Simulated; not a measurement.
An input meant for C4H2⁺ (charge 1, doublet; atoms displaced at random, 0.03 Å in each coordinate).

```yaml
crystal:
  periodic: [false, false, false]
  atoms:
    - {symbol: C, position_ang: [-0.296110, 0.374150, -0.487778]}
    - {symbol: C, position_ang: [0.748042, -1.274708, 1.325423]}
    - {symbol: C, position_ang: [-0.682793, 1.248653, -1.326460]}
    - {symbol: C, position_ang: [0.203857, -0.380850, 0.467986]}
    - {symbol: H, position_ang: [1.054670, -1.880740, 2.037566]}
    - {symbol: H, position_ang: [-1.090685, 1.909911, -2.058942]}
basis:
  gaussian: {orbitals: cc-pVDZ, final_grid: {core_spheres: 5, valence_spheres: 4, degree: 11}}
total_charge: 1
magnetization: {spin_polarized: true, initial_magnetization: 1}
hamiltonian: {xc: {name: HF}}
correlation: {active_space: {window: {electrons: 2, orbitals: 1}}}
scf: {omitted_lower_state_checks: [starts]}
output: {forces: true}
```

```sh
$ dft run in.yaml --threads 4 --pin off --events-out ev --progress --plain --max-ram 3916MiB
```

(1) Predict how the program answers.

Answers

(1) The input was rejected before any iteration.
```
Error: invalid value for `correlation.active_space`: it starts from restricted Hartree–Fock orbitals; set hamiltonian.xc: hf without magnetization.spin_polarized
```

The run behind this (6 atoms in its input) lasted 0.05 s of wall time on 4 threads of Arm Neoverse V2. The host was shared, so the time is rough. The program was a development build.
